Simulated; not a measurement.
# Nudged elastic band run: CH4BS

The input (input.yaml):

```yaml
crystal:
  periodic: [false, false, false]
  atoms:
    - { symbol: B, position_ang: [-1.716888, -0.338519, -0.344357] }
    - { symbol: S, position_ang: [-0.261073, -0.935604, 0.389857] }
    - { symbol: C, position_ang: [0.99334, 0.363468, 0.116059] }
    - { symbol: H, position_ang: [-2.768332, -0.922517, -0.369847] }
    - { symbol: H, position_ang: [1.232354, 0.436616, -0.952425] }
    - { symbol: H, position_ang: [0.628829, 1.329264, 0.486849] }
    - { symbol: H, position_ang: [1.89176, 0.067291, 0.673865] }
magnetization:
  spin_polarized: true
  initial_magnetization: 1
basis:
  gaussian: { orbitals: def2-SVP }
hamiltonian:
  xc: pbe0
  dispersion: d4
neb:
  order_check: false
  images: 5
  f_tol: 0.03
  max_iterations: 25
  final_atoms:
    - { symbol: B, position_ang: [-1.7097593, -0.94735807, -0.04274035] }
    - { symbol: S, position_ang: [-0.10022775, -1.17074904, 0.54907014] }
    - { symbol: C, position_ang: [0.8633704, 0.32684469, 0.09461443] }
    - { symbol: H, position_ang: [-2.2471433, -0.05167276, -0.63954983] }
    - { symbol: H, position_ang: [0.99431632, 0.37237147, -0.99394141] }
    - { symbol: H, position_ang: [0.35379302, 1.22944994, 0.45371447] }
    - { symbol: H, position_ang: [1.84564061, 0.24111277, 0.57883355] }
  initial_path:
    images:
      - { positions_ang: [[-1.716888, -0.338519, -0.344357], [-0.261073, -0.935604, 0.389857], [0.99334, 0.363468, 0.116059], [-2.768332, -0.922517, -0.369847], [1.232354, 0.436616, -0.952425], [0.628829, 1.329264, 0.486849], [1.89176, 0.067291, 0.673865]] }
      - { positions_ang: [[-1.67601767, -0.49008704, -0.4064909], [-0.22672958, -1.00767076, 0.36141434], [0.9697303, 0.36115086, 0.11400054], [-2.69643005, -0.71210912, -0.28695356], [1.22427176, 0.44160269, -0.94558281], [0.54452751, 1.29675094, 0.47167206], [1.86063772, 0.11036144, 0.69194133]] }
      - { positions_ang: [[-1.63514733, -0.64165509, -0.4686248], [-0.19238615, -1.07973752, 0.33297169], [0.9461206, 0.35883372, 0.11194208], [-2.6245281, -0.50170124, -0.20406012], [1.21618951, 0.44658937, -0.93874063], [0.46022603, 1.26423788, 0.45649512], [1.82951544, 0.15343188, 0.71001766]] }
      - { positions_ang: [[-1.594277, -0.79322313, -0.5307587], [-0.15804273, -1.15180429, 0.30452903], [0.9225109, 0.35651657, 0.10988362], [-2.55262615, -0.29129336, -0.12116668], [1.20810727, 0.45157606, -0.93189844], [0.37592454, 1.23172483, 0.44131819], [1.79839316, 0.19650232, 0.72809399]] }
      - { positions_ang: [[-1.6327711, -0.84460144, -0.36808592], [-0.13877107, -1.1581192, 0.38604274], [0.9027974, 0.34662595, 0.10479389], [-2.45079853, -0.21141983, -0.29396107], [1.13684362, 0.42517453, -0.95257943], [0.36854737, 1.23096653, 0.44545028], [1.81414231, 0.21137247, 0.67834051]] }
      - { positions_ang: [[-1.6712652, -0.89597976, -0.20541314], [-0.11949941, -1.16443412, 0.46755644], [0.8830839, 0.33673532, 0.09970416], [-2.34897091, -0.13154629, -0.46675545], [1.06557997, 0.398773, -0.97326042], [0.3611702, 1.23020823, 0.44958237], [1.82989146, 0.22624262, 0.62858703]] }
      - { positions_ang: [[-1.7097593, -0.94735807, -0.04274035], [-0.10022775, -1.17074904, 0.54907014], [0.8633704, 0.32684469, 0.09461443], [-2.2471433, -0.05167276, -0.63954983], [0.99431632, 0.37237147, -0.99394141], [0.35379302, 1.22944994, 0.45371447], [1.84564061, 0.24111277, 0.57883355]] }
```

Command:

```bash
$ dft run input.yaml --threads 1 --pin off --max-ram 2048MiB --backend cpu --events-out ev --progress --plain --runs-dir out
```

Output, in part (warnings, iteration lines, the closing report on the highest movable image, with atoms numbered from 0):

```
NEB end point (image 0): max|allowed force component| = 1.244e-2 eV/Å (the criterion of neb.relax_end_points is 1.000e-2)
NEB end point (image 6): max|allowed force component| = 1.545e-2 eV/Å (the criterion of neb.relax_end_points is 1.000e-2)
NEB iter   1: max|band force component| = 6.161e0 eV/Å  barrier→ = 1.0666 eV  barrier← = 1.0218 eV  Δτ_max = 0.1951 Å  (336 SCF iters)
NEB iter   2: max|band force component| = 1.392e0 eV/Å  barrier→ = 0.5575 eV  barrier← = 0.5127 eV  Δτ_max = 0.2000 Å  (180 SCF iters)
NEB iter   3: max|band force component| = 6.345e-1 eV/Å  barrier→ = 0.2642 eV  barrier← = 0.2193 eV  Δτ_max = 0.2000 Å  (169 SCF iters)
NEB iter   4: max|band force component| = 4.045e-1 eV/Å  barrier→ = 0.1922 eV  barrier← = 0.1474 eV  CI = image 3  Δτ_max = 0.2000 Å  (172 SCF iters)
NEB iter   5: max|band force component| = 5.876e-1 eV/Å  barrier→ = 0.2876 eV  barrier← = 0.2428 eV  CI = image 3  Δτ_max = 0.0912 Å  (167 SCF iters)
NEB iter   6: max|band force component| = 2.531e-1 eV/Å  barrier→ = 0.2824 eV  barrier← = 0.2376 eV  CI = image 3  Δτ_max = 0.0878 Å  (173 SCF iters)
NEB iter   7: max|band force component| = 1.464e-1 eV/Å  barrier→ = 0.2833 eV  barrier← = 0.2384 eV  CI = image 3  Δτ_max = 0.0159 Å  (168 SCF iters)
NEB iter   8: max|band force component| = 8.574e-2 eV/Å  barrier→ = 0.2826 eV  barrier← = 0.2378 eV  CI = image 3  Δτ_max = 0.0102 Å  (144 SCF iters)
NEB iter   9: max|band force component| = 3.553e-2 eV/Å  barrier→ = 0.2824 eV  barrier← = 0.2376 eV  CI = image 3  Δτ_max = 0.0089 Å  (132 SCF iters)
NEB iter  10: max|band force component| = 2.475e-2 eV/Å  barrier→ = 0.2823 eV  barrier← = 0.2375 eV  CI = image 3  Δτ_max = 0.0000 Å  (302 SCF iters)
Total energy: -12601.26061559 eV, -463.0877861818 hartree
Atom 0 at    -1.699635    -0.683000    -0.129676 Å, force    -0.024911     0.004830    -0.005949 eV/Å
Atom 1 at    -0.078714    -1.150988    -0.065363 Å, force     0.022014    -0.000593     0.005554 eV/Å
Atom 2 at     1.000743     0.362041     0.073756 Å, force     0.000143    -0.004980    -0.001962 eV/Å
Atom 3 at    -2.862574    -0.444711    -0.177997 Å, force     0.004097     0.000225     0.001130 eV/Å
Atom 4 at     1.531132     0.495691    -0.879086 Å, force    -0.002644     0.000905     0.002455 eV/Å
Atom 5 at     0.384044     1.240372     0.298294 Å, force     0.000351    -0.001696     0.001325 eV/Å
Atom 6 at     1.724994     0.180596     0.880073 Å, force     0.000950     0.001310    -0.002554 eV/Å
Dipole moment:     0.215026     0.255166     0.024484 e Å
```

It converged. A vibrational analysis at the climbing image gives 2 clearly imaginary modes (612i, 46i cm⁻¹): a point of higher order, so a lower path passes nearby.

Final band (atoms are numbered from 1 in the order of the input):

| image | path coordinate (Å) | energy (kcal/mol) | angle H4–B1–S2 (°) |
| --- | --- | --- | --- |
| 0 | 0.00 | 0.0 | 125 |
| 1 | 0.42 | 0.0 | 125 |
| 2 | 0.85 | 1.2 | 138 |
| 3 | 1.27 | 6.5 | 175 |
| 4 | 1.82 | 1.9 | 144 |
| 5 | 2.38 | 1.0 | 133 |
| 6 | 2.93 | 1.0 | 133 |

The run took 8.4 min on 1 CPU thread of a shared host.
